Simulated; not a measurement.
Input file:

```yaml
crystal:
  periodic: [false, false, false]
  atoms:
    - {symbol: S, position_ang: [0.000000, -0.035586, 0.000000]}
    - {symbol: H, position_ang: [0.000000, 1.199414, 0.000000]}
    - {symbol: H, position_ang: [0.000000, -0.033675, 1.520127]}
    - {symbol: H, position_ang: [0.000000, -0.033675, -1.520127]}
basis:
  gaussian: {orbitals: "6-31++G**"}
total_charge: 1
magnetization: {spin_polarized: true, initial_magnetization: 2}
hamiltonian: {xc: {name: PBE0}}
correlation: {method: ccsd_t, electrons: valence}
scf: {lower_state_search: full}
output: {forces: true}
```

```sh
$ dft run in.yaml --threads 1 --pin off --events-out ev --progress --plain --max-ram 2393MiB
```

Output:

```
368 factors; integrals over basis functions are off by at most 1.7e-3 eV
mean field evaluation 1: about -10865.3849 eV, gradient 1.2e1 eV
mean field evaluation 2: about -10865.4733 eV, gradient 1.2e1 eV
mean field evaluation 4: about -10866.3376 eV, gradient 7.1e-1 eV
mean field evaluation 8: about -10866.3447 eV, gradient 8.2e-3 eV
mean field evaluation 16: about -10849.9682 eV, gradient 2.7e1 eV
mean field evaluation 32: about -10866.2507 eV, gradient 1.1e0 eV
mean field evaluation 64: about -10849.5735 eV, gradient 3.0e1 eV
mean field evaluation 96: about -10866.3447 eV, gradient 1.4e-5 eV
mean field evaluation 128: about -10866.3447 eV, gradient 9.7e-5 eV
mean field evaluation 160: about -10866.3447 eV, gradient 3.3e-3 eV
mean field -10866.34473268 eV, -399.3308034528 hartree, gradient 7.3e-6 eV, S^2 2.012257; 8 other end points of the search recorded, 0 dependent functions left out
5 core orbitals not correlated: weight in the atoms' cores, before any rotation towards them, 1.000 or more for the frozen orbitals, at most 0.000 for the correlated occupied ones
reference -10851.44384688 eV, -398.7832060000 hartree; 5, 3 occupied and 31, 33 virtual orbitals, 368 factors
second order -3.38743193 eV of doubles, -0.10604098 eV of singles
cycle   1  -3.93233857 eV  change   -4.4e-1 eV  update   4.7e-2
cycle   2  -4.10301359 eV  change   -1.7e-1 eV  update   1.9e-2
cycle   3  -4.11727536 eV  change   -1.4e-2 eV  update   6.1e-3
cycle   4  -4.11795894 eV  change   -6.8e-4 eV  update   2.1e-3
cycle   5  -4.11780092 eV  change    1.6e-4 eV  update   6.1e-4
cycle   6  -4.11784499 eV  change   -4.4e-5 eV  update   1.2e-4
cycle   7  -4.11786953 eV  change   -2.5e-5 eV  update   3.6e-5
cycle   8  -4.11786750 eV  change    2.0e-6 eV  update   1.4e-5
cycle   9  -4.11786539 eV  change    2.1e-6 eV  update   4.2e-6
cycle  10  -4.11786603 eV  change   -6.4e-7 eV  update   1.2e-6
perturbative correction -0.09512183 eV, -0.0034956627 hartree
the calculation of the forces begins
Total energy: -10855.65683474 eV, -398.9380304482 hartree
Atom 0 at     0.000000    -0.035586     0.000000 Å, force     0.000000    -3.893572     0.000000 eV/Å
Atom 1 at     0.000000     1.199414     0.000000 Å, force    -0.000000     4.025161    -0.000000 eV/Å
Atom 2 at     0.000000    -0.033675     1.520127 Å, force     0.000000    -0.065794     0.007626 eV/Å
Atom 3 at     0.000000    -0.033675    -1.520127 Å, force    -0.000000    -0.065794    -0.007626 eV/Å
Dipole moment:    -0.000000     0.195203     0.000000 e Å
```

Forces (eV/Å):
```
S    0.000 -3.894  0.000
H    0.000  4.025  0.000
H    0.000 -0.066  0.008
H    0.000 -0.066 -0.008
```

Ran on 1 thread of Arm Neoverse V1, shared host: 6 s wall, 0.12 GiB peak host memory.
